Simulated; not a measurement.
Ni (P6₃/mmc, No. 194, 2 atoms in the cell; start mp-10257; another form than the element's usual one)

Calculation: LDA (plane waves, PAW).

Run with plane-wave cutoff 500 eV, 36×36×18 k mesh (along the axes of the cell as run), Fermi–Dirac smearing 0.1 eV, spin-polarised start, scalar-relativistic PAW data made under PBE.

Cell (relaxed at this level):

Ni has the hexagonal space group P6₃/mmc (No. 194), the hcp (Mg type) structure, Pearson symbol hP2. Cell: a = b = 2.4214 Å, c = 3.9687 Å, α = β = 90.00°, γ = 120.00°. Ni on 2c has 12 Ni at 2.421–2.427 Å (anticuboctahedral). (Neighbours: up to the widest gap in distance over summed covalent radii, below 1.35, at either atom.)

For Ni (P6₃/mmc, No. 194, 2 atoms in the cell; start mp-10257; another form than the element's usual one), the band gap comes out as zero (no gap).

Note: the magnetic order (ferromagnetic, about 0.6 μB per Ni) was assumed, not searched for or taken from measurement; the relaxation could not lower the start's symmetry, so the cell can be a saddle point above a distorted one.

The computed numbers hold no vibrational or temperature effects.

Cost on a shared machine: about 10 core-minutes (a rough figure).

A start named mp-… is a Materials Project structure, which need not be a measured phase.

The program is an electronic-structure code.
